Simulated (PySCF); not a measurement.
N₂, quintet, at a GFN2-xTB geometry of the parent state (a higher spin typed on purpose: for a closed-shell molecule this is an excited state).

Input for PySCF:
```python
from pyscf import gto, scf, dft

mol = gto.Mole()
mol.atom = '''
    N    -0.00000000   -0.00000000   -0.57776211
    N     0.00000000    0.00000000    0.57776211
'''
mol.basis = 'def2-svp'
mol.spin = 4
mol.verbose = 4
mol.build()

mf = dft.ROKS(mol)
mf.xc = 'm062x'
mf.kernel()
mf.analyze()
```

Question: Estimate the number of basis functions that M062X/def2-SVP in PySCF returns for this input.

Answer: 28

Question: Predict the nuclear repulsion energy that PySCF prints for this geometry.

Answer: 22.4398 Eh

Neither value depends on the functional or the spin state: the first follows from the atoms and the basis set, the second from the nuclear charges and their distance.
